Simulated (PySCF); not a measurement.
# BH5S (SMILES [BH3-][SH2+]) at 4 levels

Wanted: a comparison of 4 runs (RPA@PBE/STO-3G, CCSDT/STO-3G, CCSD(T)/STO-3G, FCI/STO-3G) of BH5S. Input form: a Python script.

The results are computed with PySCF 2.14.0.

## Step 1: The system as given

The species is BH5S (7 atoms), typed as a singlet with charge 0. As SMILES, `[BH3-][SH2+]`. Geometry: relaxed at PBE0-D4/def2-TZVP.

Bond lengths: B1–S2 1.975 Å, B1–H3 1.207 Å, B1–H4 1.203 Å, B1–H5 1.207 Å, S2–H6 1.346 Å, S2–H7 1.346 Å. Angles: B1–S2–H6 103.7°, B1–S2–H7 103.7°, S2–B1–H3 100.3°, S2–B1–H4 107.0°, S2–B1–H5 100.3°, H6–S2–H7 92.5°, H3–B1–H4 116.2°, H3–B1–H5 113.7°, H4–B1–H5 116.2°.

## Step 2: The energy at RPA@PBE/STO-3G (run 1)

The input, start.xyz:

```xyz
7

B     -0.525600    -0.461500    -0.504300
S      0.568600     0.977600     0.290900
H     -1.623200     0.036400    -0.431500
H     -0.344400    -1.447600     0.159700
H     -0.075400    -0.482100    -1.624500
H      0.286000     0.903800     1.604900
H      1.775400     0.405500     0.458900
```

The input, job.py:

```python
# [BH3-][SH2+]
from pyscf import gto, dft
from pyscf.gw.rpa import RPA

mol = gto.M(
    atom='start.xyz',
    verbose=4,
    max_memory=1860,
    basis='sto-3g',
)

myscf = dft.RKS(mol)
myscf.xc = 'pbe'
myscf.grids.level = 5
myscf.conv_tol = 1e-10
myscf.kernel()
if not myscf.converged:
    myscf = myscf.newton().run(myscf.mo_coeff, myscf.mo_occ)

rpa = RPA(myscf, frozen=6)
rpa.kernel()
e_exx = myscf.to_hf().energy_tot(myscf.make_rdm1())
e_final = e_exx + rpa.e_corr
print('E = %.10f Eh' % e_final)
```

Command:

```sh
$ OMP_NUM_THREADS=1 python job.py
```

Log:

```text
PySCF version 2.14.0

[... 74 lines left out ...]
converged SCF energy = -421.052553379698
[... 1 line left out ...]
******** <class 'pyscf.gw.rpa.RPA'> ********
method = RPA
nocc = 7  nmo = 13
frozen orbitals = 6
mem_avail = 1704.21  mem_blk = 0.00  auxlen = 180

******** <class 'pyscf.df.df.DF'> ********
auxbasis = auxmol.basis = {'S': 'def2-svp-ri', 'H': 'def2-svp-ri', 'B': 'def2-svp-ri'}
Lowest orbital energy difference:  2.9114e-01
E(RPA) = -420.391283262726  E_corr = -0.177271989993547  E_hf = -420.214011272733
E = -420.5886044674 Eh
```

Wall time 3.3 s (1 thread of Arm Neoverse V1, shared host); peak memory 0.2 GiB.

## Step 3: A single-point energy at CCSDT/STO-3G (run 2)

The input, run.py:

```python
# [BH3-][SH2+]
from pyscf import gto, cc

mol = gto.Mole()
mol.atom = '''
B     -0.525600    -0.461500    -0.504300
S      0.568600     0.977600     0.290900
H     -1.623200     0.036400    -0.431500
H     -0.344400    -1.447600     0.159700
H     -0.075400    -0.482100    -1.624500
H      0.286000     0.903800     1.604900
H      1.775400     0.405500     0.458900
'''
mol.verbose = 4
mol.basis = 'sto-3g'
mol.max_memory = 1860
mol.build()

myscf = mol.RHF()
myscf.conv_tol = 1e-10
myscf.kernel()
if not myscf.converged:
    myscf = myscf.newton().run(myscf.mo_coeff, myscf.mo_occ)

mycc = cc.CCSDT(myscf, frozen=6)
mycc.kernel()
energy = mycc.e_tot
print(f'total energy: {energy:.8f} hartree')
```

Command:

```sh
$ OMP_NUM_THREADS=1 python run.py
```

Log:

```text
PySCF version 2.14.0

[... 57 lines left out ...]
converged SCF energy = -420.420653090368
[... 16 lines left out ...]
WARN: A large `blksize` is being used, which may cause large memory consumption
[... 12 lines left out ...]
Init t2, MP2 energy = -420.496026537992  E_corr(MP2) -0.075373447624
[... 11 lines left out ...]
RCCSDT converged
[... 3 lines left out ...]
total energy: -420.52919295 hartree
```

Run time: 1.2 s. Hardware: 1 thread of Arm Neoverse V1, shared host; peak memory 0.12 GiB.

Run 3 isn't shown in full; the table further down has it.

## Step 4: A single-point energy at FCI/STO-3G (run 4)

start.xyz is that of step 2.

The input, calc.py:

```python
from pyscf import gto, scf, mcscf
from pyscf import fci

molecule = gto.M(
    atom='start.xyz',
    basis='sto-3g',
    verbose=4,
    max_memory=1860,
    charge=0,
)

mf = scf.RHF(molecule)
mf.conv_tol = 1e-10
mf.kernel()
if not mf.converged:
    mf = mf.newton().run(mf.mo_coeff, mf.mo_occ)

cas = mcscf.CASCI(mf, mf.mo_coeff.shape[-1] - 6, (molecule.nelec[0] - 6, molecule.nelec[1] - 6))  # full CI above the frozen core
cas.fcisolver = fci.direct_spin0.FCI(molecule)  # even spin states alone
cas.kernel()
print('<S^2> = %.4f' % cas.fcisolver.spin_square(cas.ci, cas.ncas, cas.nelecas)[0])
e_final = cas.e_tot
print('Final energy', e_final)
```

Command:

```sh
$ OMP_NUM_THREADS=1 python calc.py
```

Log:

```text
PySCF version 2.14.0

[... 57 lines left out ...]
converged SCF energy = -420.420653090368
[... 1 line left out ...]
******** <class 'pyscf.mcscf.casci.CASCI'> ********
CAS (7e+7e, 13o), ncore = 6, nvir = 0
natorb = False
canonicalization = True
sorting_mo_energy = False
******** <class 'pyscf.fci.direct_spin0.FCISolver'> ********
max. cycles = 100
conv_tol = 1e-10
davidson only = False
linear dependence = 1e-14
level shift = 0.001
max iter space = 12
nroots = 1
pspace_size = 400
spin = None
Density matrix diagonal elements [1.9920383  1.98197406 1.96709337 1.97809316 1.98160514 1.97511366
 1.97836276 0.03710276 0.03030654 0.0158752  0.02092168 0.02026117
 0.02125219]
CASCI converged
CASCI E = -420.529180098135  E(CI) = -35.9386383809399  S^2 = 0.0000000
<S^2> = 0.0000
Final energy -420.529180098135
```

Run time: 39 s. Hardware: 1 thread of Arm Neoverse V1, shared host; peak memory 0.75 GiB.

## Step 5: All runs side by side

```
run           level  integration grid  energy (Eh)  dipole moment (D) of the reference  HOMO energy (eV)  LUMO energy (eV)  wall time
  1  RPA@PBE/STO-3G                 5  -420.588604                                4.96             -4.74              3.18      3.3 s
  2    CCSDT/STO-3G                 –  -420.529193                                4.85            -10.00              9.98      1.2 s
  3  CCSD(T)/STO-3G                 –  -420.529012                                4.85            -10.00              9.98     0.86 s
  4      FCI/STO-3G                 –  -420.529180                                4.85            -10.00              9.98       39 s
```

## Step 6: What came out

| quantity | value |
| --- | --- |
| run 4: total energy | -420.52918 Eh |
| run 4: dipole moment (Hartree–Fock density) | 4.85 D |
| run 4: HOMO energy (Hartree–Fock orbitals) | -10.00 eV |
| run 4: LUMO energy (Hartree–Fock orbitals) | 9.98 eV |
| run 4: HOMO–LUMO gap (Hartree–Fock orbitals) | 19.98 eV |
| run 4: correlation energy (6 core orbitals frozen) | -108.5 mEh |

Against full CI in this basis: CCSDT -0.0 mEh; CCSD(T) +0.2 mEh. All runs together took 44 s, the longest 39 s.
